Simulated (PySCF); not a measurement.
# Splitting trees

Geometry:
| atom | x (Å) | y (Å) | z (Å) |
| --- | --- | --- | --- |
| C1 | 2.324 | 0.427 | 0.400 |
| C2 | 1.069 | 0.193 | 0.182 |
| C3 | -0.192 | -0.037 | -0.035 |
| C4 | -1.065 | 0.936 | -0.779 |
| C5 | -0.870 | -1.292 | 0.441 |
| H6 | 2.661 | 0.943 | 1.287 |
| H7 | 3.093 | 0.118 | -0.292 |
| H8 | -0.500 | 1.812 | -1.085 |
| H9 | -1.893 | 1.254 | -0.145 |
| H10 | -1.484 | 0.459 | -1.666 |
| H11 | -1.692 | -1.039 | 1.112 |
| H12 | -0.172 | -1.937 | 0.969 |
| H13 | -1.283 | -1.838 | -0.407 |

[PySCF 2.14: J couplings at B3LYP/pcJ-1 (without the spin–dipole term); σ from GIAO-PBE0/pcSseg-1; GFN2-xTB structure; a single conformation; gas phase; averaged over atoms made equivalent by symmetry, fast rotation or ring inversion; no relativistic terms]

δ = σ(ref) − σ, references computed at the same level: $^{1}$H (σref 31.72) and $^{13}$C (σref 186.93) against TMS.

Spectrometer: 800 MHz for $^{1}$H. First-order analysis; couplings under 1 Hz (under 4 Hz in carbon signals) are ignored, and nearly equal couplings are merged; the smaller ones broaden or split the lines further.

Q: What pattern does H8/H9/H10/H11/H12/H13 show ($^{1}$H)?

A: A triplet at δ 1.79: 3.9 Hz to H6/H7 (2 × $^{1}$H, 5 bonds away). Lines in Hz from the centre (relative intensity): +3.9 (1), +0.0 (2), -3.9 (1). The outer lines are 7.8 Hz apart, the sum of the couplings kept, or 0.010 ppm at this field.

Q: What pattern does H6/H7 show ($^{1}$H)?

A: A septet at δ 4.81: 3.9 Hz to H8/H9/H10/H11/H12/H13 (6 × $^{1}$H, 5 bonds away). Lines in Hz from the centre (relative intensity): +11.7 (1), +7.8 (6), +3.9 (15), +0.0 (20), -3.9 (15), -7.8 (6), -11.7 (1). The outer lines are 23.4 Hz apart, the sum of the couplings kept, or 0.029 ppm at this field.

Q: What pattern does C2 show in the proton-coupled $^{13}$C spectrum?

A: A septet at δ 219.1: 5.4 Hz to H8/H9/H10/H11/H12/H13 (6 × $^{1}$H, 3 bonds away). Lines in Hz from the centre (relative intensity): +16.2 (1), +10.8 (6), +5.4 (15), +0.0 (20), -5.4 (15), -10.8 (6), -16.2 (1). The outer lines are 32.4 Hz apart, the sum of the couplings kept, or 0.161 ppm at this field.

Wall time of the runs with 13 atoms in the input: PBE0/pcSseg-1 NMR shielding, 9.5 s; B3LYP/pcJ-1 indirect spin-spin coupling, 18 s. They ran on one thread (processor not recorded). The times give a sense of scale, and aren't a controlled comparison.
